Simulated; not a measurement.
Results of PBEsol (PAW) for CsCl-type TlCl.

Numerical settings: plane-wave cutoff 500 eV, 8×6×1 k mesh (along the axes of the cell as run), gaussian smearing 0.02 eV, scalar-relativistic PAW data made under PBE.

What does this level give for the surface energy of the (110) face and ionisation potential of the slab?


surface energy of the (110) face: 0.17 J/m²
ionisation potential of the slab: 5.53 eV

The slab of 12 atoms is relaxed and unreconstructed.

Spin–orbit coupling is not included; it can shift volumes and moduli of such heavy elements.

The result took roughly 9 core-minutes.

The program is a code for electronic structure.
